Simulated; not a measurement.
ZnIn₃: from a trial structure to a relaxed crystal

All numbers below come from DFT PBE, scalar-relativistic, plane waves, PAW. Cutoff 420 eV, Γ-centred k mesh, Gaussian smearing, no spin polarisation in the final step.

ZnIn₃ was placed on the sites of a reported RuBr3 cell (P6_3/mcm, No. 193), with Zn in place of Ru, In in place of Br, at a guessed volume.

```
CELL_PARAMETERS angstrom
6.37754 0.00000 0.00000
-3.18877 5.52311 0.00000
0.00000 0.00000 5.76145
ATOMIC_POSITIONS crystal
Zn 0.00000 0.00000 0.00000
Zn 0.00000 0.00000 0.50000
In 0.31150 0.31150 0.25000
In 0.00000 0.31150 0.75000
In 0.68850 0.00000 0.25000
In 0.68850 0.68850 0.75000
In 0.00000 0.68850 0.25000
In 0.31150 0.00000 0.75000
```

Cell and atoms relax at zero pressure; the relaxation can't lower the symmetry of the start. After a coarse first stage the cell is made exact in the group found at 0.06 Å.

The zero of energy is the elements' standard structures at the same level; no fitted shifts are applied.

Problem. Describe the relaxed structure.

Solution. It keeps P6_3/mcm (No. 193). Conventional cell: a = 6.339 Å, c = 5.750 Å. Zn has 2 Zn at 2.87 Å and 6 In at 2.92 Å; around In lie 2 Zn at 2.92 Å, 2 In at 3.14 Å and 4 In at 3.35 Å.

```
Zn In
1.0
     6.33930    0.00000    0.00000
    -3.16965    5.49000    0.00000
     0.00000    0.00000    5.74959
Zn In
2 6
Cartesian
  0.0000 0.0000 0.0000
  0.0000 0.0000 2.8748
  1.2704 2.2003 1.4374
  -1.2704 2.2003 4.3122
  3.7986 0.0000 1.4374
  1.8993 3.2897 4.3122
  -1.8993 3.2897 1.4374
  2.5407 0.0000 4.3122
```

Problem. What are its volume, energy, density and gap?

Solution. The volume per atom is 25.01 Å³ and the density is 6.80 g/cm³. The energy over the elements is 0.06 eV/atom. The gap on the 6×6×8 mesh is 0 eV (a metal).

The final run used a 6×6×8 mesh on its 8-atom cell and 0.10 eV smearing. For metals, differences of a few meV/atom aren't resolved. Symmetry constrained the relaxation, so the result can be a saddle point. The steps took roughly 2.1 core-minutes in all.